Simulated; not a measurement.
This script makes the interaction energy of a dimer with the counterpoise correction of CH2S2, SMILES S=CS with the DFT code, driven from Python.

Script `dimer_ch2s2.py`:
```python
"""Binding of a CH2S2 dimer at a trial geometry."""

import dft as az

BASIS_SET = "cc-pVDZ"
FUNCTIONAL = "hf"

FIRST = [
    ("S", (-1.4126, 0.4319, 0.8102)),
    ("C", (-0.3799, -0.4357, -0.0885)),
    ("S", (1.2203, 0.1289, -0.4318)),
    ("H", (-0.5582, -1.4102, -0.5067)),
    ("H", (1.1303, 1.2851, 0.2169)),
]
SECOND = [
    ("S", (1.1088, -2.6741, -1.5257)),
    ("C", (2.0844, -1.7271, -2.4078)),
    ("S", (2.0647, -1.7655, -4.1386)),
    ("H", (2.7754, -0.9938, -2.0322)),
    ("H", (1.1352, -2.7057, -4.2724)),
]

def energy(atoms, ghosts=()):
    molecule = az.Crystal.molecule()
    for symbol, xyz in atoms:
        molecule = molecule.atom(symbol, xyz)
    calc = (
        molecule.calculation()
        .basis(gaussian=BASIS_SET)
        .functional(FUNCTIONAL)
    )
    deck = calc.input()
    if ghosts:
        deck = deck.set(az.key.basis.gaussian.ghost_atoms, [{"symbol": s, "position_ang": list(xyz)} for s, xyz in ghosts])
    return az.Session.from_dict(deck).plan().execute().report["free_energy_ev"]

# monomers in their own basis and in the basis of the dimer
both = energy(FIRST + SECOND)
alone = energy(FIRST) + energy(SECOND)
ghosted = energy(FIRST, SECOND) + energy(SECOND, FIRST)
print(f"dimer {both:.6f} eV")
print(f"interaction, uncorrected   {96.485332 * (both - alone):8.3f} kJ/mol")
print(f"interaction, counterpoise  {96.485332 * (both - ghosted):8.3f} kJ/mol")
print(f"basis-set superposition    {96.485332 * (alone - ghosted):8.3f} kJ/mol")
```

How large is the interaction at this pose, and how much of it is basis-set superposition?

Uncorrected it is 66.257 kJ/mol, with the counterpoise correction 70.816 kJ/mol; the difference, 4.56 kJ/mol, is the superposition error. In this basis both values are repulsive.

What the script printed:

```console
$ python dimer_ch2s2.py
dimer -45391.674224 eV
interaction, uncorrected     66.257 kJ/mol
interaction, counterpoise    70.816 kJ/mol
basis-set superposition       4.559 kJ/mol
```

Notes:
- Total energies depend on the basis set; only differences at equal settings carry meaning.
- The dimer is a generated trial pose of unrelaxed monomers, not a minimum, so the figure is no binding energy, and the basis set is small.
- Hartree-Fock leaves correlation out, so bond, atomisation and ionisation energies come out well too low.
- This level lacks the dispersion part of the attraction (electrostatics and induction are there), which can decide the sign where the interaction is weak.
- Wall time of the script: 8.3 s on 1 thread of Intel(R) Xeon(R) Processor @ 2.30GHz, on a shared host, peak memory 0.37 GiB.
